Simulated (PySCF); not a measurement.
# beta-butyrolactone (C4H6O2): runs on many settings

Which settings matter for beta-butyrolactone (C4H6O2) (`C[C@H]1CC(=O)O1`)?

Programs: PySCF 2.14.0, with density-fitted response routines of our own. Each step states its level of theory. These are calculated values for one molecule in the gas phase, unless marked as measured. Atoms count from 0, in the outputs and in this text.

### Step 1. Starting geometry

12 atoms, charge 0, multiplicity 1; geometry from: GFN2-xTB.

Bonds of the start (Å): C0–C1 1.51, C1–C2 1.54, C2–C3 1.52, C3–O4 1.19, C3–O5 1.35, O5–C1 1.45, C0–H6 1.09, C0–H7 1.09, C0–H8 1.09, C1–H9 1.09, C2–H10 1.09, C2–H11 1.09.

### Step 2. NMR shieldings: PBE0/pcSseg-1

What the job is given:

```
{"job": {"kind": "nmr", "xc": "PBE0", "basis": "pcSseg-1"}, "charge": 0, "multiplicity": 1}
C      1.430600     0.361761    -0.499756
C      0.381297    -0.351964     0.324366
C     -0.927694     0.409162     0.592302
C     -1.533171    -0.703845    -0.243736
O     -2.618582    -0.995887    -0.626327
O     -0.353868    -1.338627    -0.443238
H      1.882168     1.153289     0.092757
H      2.202789    -0.338395    -0.806708
H      0.979256     0.792663    -1.390167
H      0.822630    -0.829181     1.203691
H     -0.995409     1.398473     0.147357
H     -1.268818     0.441865     1.623432
```

With the program's defaults for keys left out, this is: GIAO PBE0/pcSseg-1 NMR shielding, non-relativistic, gas phase.

Started as:

```sh
$ OMP_NUM_THREADS=1 python probes_run.py task.json out
```

This one command runs all jobs of the session in turn.

What it wrote:

```text
coarse grid: 10240 points
cycle   1  E = -305.8923402387  dE =  1.056e+00  |g| = 8.925e-01  |ddm| = 3.037e+00
cycle   2  E = -305.5464676281  dE =  3.459e-01  |g| = 1.646e+00  |ddm| = 1.878e+00
cycle   3  E = -306.0309360879  dE = -4.845e-01  |g| = 2.492e-01  |ddm| = 1.387e+00
cycle   4  E = -306.0420941840  dE = -1.116e-02  |g| = 8.987e-02  |ddm| = 2.100e-01
cycle   5  E = -306.0433175972  dE = -1.223e-03  |g| = 2.769e-02  |ddm| = 6.111e-02
cycle   6  E = -306.0434829067  dE = -1.653e-04  |g| = 4.629e-03  |ddm| = 2.126e-02
cycle   7  E = -306.0434869228  dE = -4.016e-06  |g| = 1.241e-03  |ddm| = 3.680e-03
final grid: 99480 points
cycle   8  E = -306.1020619481  dE = -1.210e-05  |g| = 1.432e-02  |ddm| = 2.467e-02
cycle   9  E = -306.1019957235  dE =  6.622e-05  |g| = 2.387e-02  |ddm| = 2.480e-02
cycle  10  E = -306.1020990095  dE = -1.033e-04  |g| = 2.209e-03  |ddm| = 1.608e-02
cycle  11  E = -306.1020998973  dE = -8.878e-07  |g| = 4.609e-04  |ddm| = 1.479e-03
cycle  12  E = -306.1020999313  dE = -3.403e-08  |g| = 1.563e-04  |ddm| = 3.807e-04
cycle  13  E = -306.1020999365  dE = -5.140e-09  |g| = 2.441e-05  |ddm| = 1.381e-04
cycle  14  E = -306.1020999366  dE = -1.288e-10  |g| = 8.327e-06  |ddm| = 2.722e-05
converged SCF energy = -306.1020999366

GIAO shielding tensors (ppm)
atom      isotropic    diamagn.    paramagn.     s11        s22        s33       span
  0 C      163.669     247.465     -83.796    150.794    156.131    184.082     33.288
  1 C      119.323     248.206    -128.883     81.457    123.401    153.109     71.652
  2 C      139.151     254.962    -115.811    105.403    142.200    169.849     64.446
  3 C       16.398     251.346    -234.948    -92.873     67.054     75.014    167.886
  4 O     -102.741     397.054    -499.795   -353.293   -179.784    224.855    578.147
  5 O       24.129     402.474    -378.346   -169.628     69.210    172.804    342.431
  6 H       30.458      29.453       1.005     26.819     27.926     36.628      9.809
  7 H       29.785      28.732       1.053     25.916     27.426     36.013     10.097
  8 H       30.447      30.085       0.363     27.035     29.136     35.171      8.136
  9 H       27.243      30.700      -3.458     23.880     26.777     31.072      7.191
 10 H       28.903      30.951      -2.048     25.891     28.120     32.697      6.806
 11 H       28.299      29.937      -1.638     25.761     26.573     32.564      6.803
```

It took 9.4 s on 1 thread of Arm Neoverse V2, shared host.

Shifts follow as δ = σ(reference) − σ, with reference shieldings (ppm) from runs at the same level and on the same kind of geometry: 1H TMS 31.72, 13C TMS 186.9, 17O H2O 336.1. The references are single molecules in the gas phase, so shifts against H2O, NH3, PH3, H3PO4 or CFCl3 are not on the usual liquid scales and can be off by tens of ppm. Atoms listed in one row are averaged.

```
     atoms                             environment  σ (ppm)  δ (ppm)  δ scaled to CDCl3
        C3                   ester carbonyl carbon     16.4    170.5              164.5
        C1                      sp3 CH bonded to O    119.3     67.6               64.1
        C2                 sp3 CH2 α to a carbonyl    139.2     47.8               44.7
        C0                           methyl carbon    163.7     23.3               20.8
        H9       hydrogen on an sp3 CH bonded to O    27.24     4.47               4.32
       H11  hydrogen on an sp3 CH2 α to a carbonyl    28.30     3.42               3.33
       H10  hydrogen on an sp3 CH2 α to a carbonyl    28.90     2.81               2.76
H6, H7, H8             hydrogen on a methyl carbon    30.23     1.49               1.51
        O4                   ester carbonyl oxygen   -102.7    438.8                  –
        O5                     ester alkoxy oxygen     24.1    312.0                  –
```

The scaled column applies a straight-line fit of computed shieldings to shifts measured in CDCl3 (root-mean-square error 0.16 ppm for H, 1.9 ppm for C).

Charges from the same density, by scheme (e):

```
atoms  Mulliken    IAO  Hirshfeld  ESP fit
   C0     -0.20  -0.43      -0.12    -0.58
   C1     -0.03   0.10       0.06     0.63
   C2     -0.29  -0.36      -0.08    -0.71
   C3      0.47   0.54       0.20     0.80
   O4     -0.36  -0.42      -0.26    -0.51
   O5     -0.41  -0.36      -0.12    -0.49
```

Mayer bond orders: C0–C1 1.04, C1–C2 1.00, C2–C3 0.99, C3–O4 2.07, C3–O5 1.09, O5–C1 0.87.

Ring of atoms C1, C2, C3, O5: NICS(0) -2.9, NICS(1) -2.0, NICS(1)zz -1.2 ppm (means of both faces). The ring holds saturated atoms, so no π current runs round it: these values come from its σ bonds, any local π bonds and neighbouring rings, and say nothing of aromaticity.

### Step 3. Excited states and response: PBE0/def2-SVPD

Same as in step 2 but for these lines:

```diff
@@ -1,2 +1,2 @@
-{"job": {"kind": "nmr", "xc": "PBE0", "basis": "pcSseg-1"}, "charge": 0, "multiplicity": 1}
+{"job": {"kind": "uv", "xc": "PBE0", "basis": "def2-SVPD", "nstates": 6, "ntriplets": 2}, "charge": 0, "multiplicity": 1}
 C      1.430600     0.361761    -0.499756
```

With the program's defaults for keys left out, this is: TDDFT PBE0/def2-SVPD, vertical, gas phase, core orbitals frozen in the response.

What it wrote:

```text
coarse grid: 10240 points
cycle   1  E = -305.7263792633  dE =  1.005e+00  |g| = 8.537e-01  |ddm| = 4.696e+00
cycle   2  E = -305.3802205710  dE =  3.462e-01  |g| = 1.609e+00  |ddm| = 3.092e+00
cycle   3  E = -305.8604550014  dE = -4.802e-01  |g| = 2.320e-01  |ddm| = 2.230e+00
cycle   4  E = -305.8704186781  dE = -9.964e-03  |g| = 8.593e-02  |ddm| = 2.950e-01
cycle   5  E = -305.8716164736  dE = -1.198e-03  |g| = 2.692e-02  |ddm| = 9.784e-02
cycle   6  E = -305.8717785758  dE = -1.621e-04  |g| = 3.969e-03  |ddm| = 3.737e-02
cycle   7  E = -305.8717816653  dE = -3.089e-06  |g| = 1.061e-03  |ddm| = 7.018e-03
final grid: 99480 points
cycle   8  E = -305.9290327922  dE = -1.360e-05  |g| = 1.329e-02  |ddm| = 1.111e-01
cycle   9  E = -305.9289719518  dE =  6.084e-05  |g| = 2.230e-02  |ddm| = 3.740e-02
cycle  10  E = -305.9290666456  dE = -9.469e-05  |g| = 1.981e-03  |ddm| = 2.388e-02
cycle  11  E = -305.9290673929  dE = -7.473e-07  |g| = 4.446e-04  |ddm| = 2.243e-03
cycle  12  E = -305.9290674274  dE = -3.448e-08  |g| = 1.404e-04  |ddm| = 6.322e-04
cycle  13  E = -305.9290674317  dE = -4.251e-09  |g| = 2.627e-05  |ddm| = 2.159e-04
cycle  14  E = -305.9290674318  dE = -1.605e-10  |g| = 8.291e-06  |ddm| = 6.069e-05
converged SCF energy = -305.9290674318

Static polarisability (au): isotropic 52.232, principal 43.490 48.835 64.371

Singlet excitations
state   eV       nm        f      main configurations
  1   5.9725    207.6   0.00048   H->L 0.97
  2   7.6141    162.8   0.02630   H->L+1 0.93
  3   7.9486    156.0   0.08808   H-1->L 0.85
  4   8.2383    150.5   0.01079   H-1->L+1 0.95
  5   8.3798    148.0   0.01226   H->L+2 0.68, H->L+3 0.17
  6   8.3891    147.8   0.00173   H-2->L 0.89

Triplet excitations (Tamm-Dancoff, eV): 5.4290 6.0618
```

It took 17 s on 1 thread of Arm Neoverse V2, shared host; peak memory 0.72 GiB.

The orbitals next to the gap, with their largest atomic shares:

```
orbital      eV                       atoms
 HOMO−3  -10.82   O5 19 %, C0 17 %, O4 15 %
 HOMO−2  -10.01   O5 26 %, C2 22 %, C1 20 %
 HOMO−1   -8.91    O5 40 %, O4 28 %, C1 9 %
   HOMO   -8.20   O4 60 %, C2 12 %, O5 12 %
   LUMO    0.07   C3 35 %, O4 27 %, O5 16 %
 LUMO+1    0.46   C0 19 %, C2 14 %, C1 12 %
 LUMO+2    1.32  C2 13 %, C3 12 %, H11 12 %
```

With each of the 6 states as a Gaussian band of 0.4 eV half-width at 1/e, the curve within the window shown has maxima at 156 nm (ε 4,500) L/(mol cm). Beyond the last state computed it falls off for lack of states. The curve at chosen wavelengths:

nm, ε (L/mol/cm) and a bar:
```
      143        552 ####
      147       1621 ###########
      150       2805 ###################
      154       4231 ############################
      157       4517 ##############################
      161       3655 ########################
      164       2578 #################
      168       1313 #########
      171        686 #####
      175        239 ##
      178         95 #
      182         23 
      185          8 
      189          3 
      192          4 
      196          9 
      199         12 
      203         17 
      206         19 
      210         19 
      213         17 
      217         13 
      220         10 
      224          6 
      227          4 
      231          2
```

Ground-state properties from the same run:

```
           property  computed
  dipole moment (D)      4.56
polarisability (Å³)      7.74
 HOMO–LUMO gap (eV)      8.27
      −ε(HOMO) (eV)      8.20
```

### Step 4. Shielding tensors: HCTH407/pcSseg-1

Same as in step 3 but for these lines:

```diff
@@ -1,2 +1,2 @@
-{"job": {"kind": "uv", "xc": "PBE0", "basis": "def2-SVPD", "nstates": 6, "ntriplets": 2}, "charge": 0, "multiplicity": 1}
+{"job": {"kind": "nmr", "xc": "HCTH407", "basis": "pcSseg-1", "pop": false}, "charge": 0, "multiplicity": 1}
 C      1.430600     0.361761    -0.499756
```

With the program's defaults for keys left out, this is: GIAO HCTH407/pcSseg-1 NMR shielding, non-relativistic, gas phase.

What it wrote:

```text
coarse grid: 10240 points
cycle   1  E = -306.1371585339  dE =  8.934e-01  |g| = 1.022e+00  |ddm| = 3.108e+00
cycle   2  E = -305.2699769740  dE =  8.672e-01  |g| = 2.292e+00  |ddm| = 3.277e+00
cycle   3  E = -306.2746495432  dE = -1.005e+00  |g| = 5.394e-01  |ddm| = 2.814e+00
cycle   4  E = -306.3325108298  dE = -5.786e-02  |g| = 1.818e-01  |ddm| = 4.874e-01
cycle   5  E = -306.3370793159  dE = -4.568e-03  |g| = 8.326e-02  |ddm| = 1.569e-01
cycle   6  E = -306.3385713221  dE = -1.492e-03  |g| = 1.318e-02  |ddm| = 6.453e-02
cycle   7  E = -306.3386042567  dE = -3.293e-05  |g| = 4.445e-03  |ddm| = 1.185e-02
cycle   8  E = -306.3386090451  dE = -4.788e-06  |g| = 9.044e-04  |ddm| = 5.811e-03
final grid: 99480 points
cycle   9  E = -306.4038669099  dE = -9.460e-05  |g| = 1.037e-02  |ddm| = 4.494e-02
cycle  10  E = -306.4037998997  dE =  6.701e-05  |g| = 2.144e-02  |ddm| = 2.110e-02
cycle  11  E = -306.4038869839  dE = -8.708e-05  |g| = 1.886e-03  |ddm| = 1.538e-02
cycle  12  E = -306.4038876660  dE = -6.822e-07  |g| = 6.774e-04  |ddm| = 1.660e-03
cycle  13  E = -306.4038877057  dE = -3.963e-08  |g| = 4.993e-04  |ddm| = 7.300e-04
cycle  14  E = -306.4038877549  dE = -4.922e-08  |g| = 6.219e-05  |ddm| = 3.764e-04
cycle  15  E = -306.4038877557  dE = -8.430e-10  |g| = 1.762e-05  |ddm| = 7.128e-05
converged SCF energy = -306.4038877557

GIAO shielding tensors (ppm)
atom      isotropic    diamagn.    paramagn.     s11        s22        s33       span
  0 C      160.496     247.157     -86.661    147.480    152.208    181.802     34.322
  1 C      114.663     247.742    -133.079     76.828    121.015    146.147     69.319
  2 C      136.914     255.235    -118.321    104.219    138.159    168.364     64.144
  3 C       20.878     251.866    -230.988    -80.898     69.141     74.391    155.289
  4 O      -84.711     397.410    -482.120   -312.650   -152.738    211.255    523.905
  5 O       12.880     402.392    -389.512   -178.625     62.722    154.542    333.167
  6 H       30.384      29.563       0.821     26.968     28.041     36.144      9.176
  7 H       29.788      28.822       0.966     26.159     27.569     35.635      9.476
  8 H       30.469      30.476      -0.007     27.310     29.250     34.848      7.537
  9 H       27.156      30.805      -3.649     23.890     26.804     30.772      6.882
 10 H       28.905      31.394      -2.489     26.097     28.135     32.483      6.386
 11 H       28.270      30.053      -1.782     25.974     26.617     32.220      6.246
```

Run time: 13 s. Hardware: 1 thread of Arm Neoverse V2, shared host.

Key values: δ C3 162.8, C1 69.0, C2 46.7, C0 23.1, H9 4.51, H11 3.40 ppm.

[end of part 1 of 2]
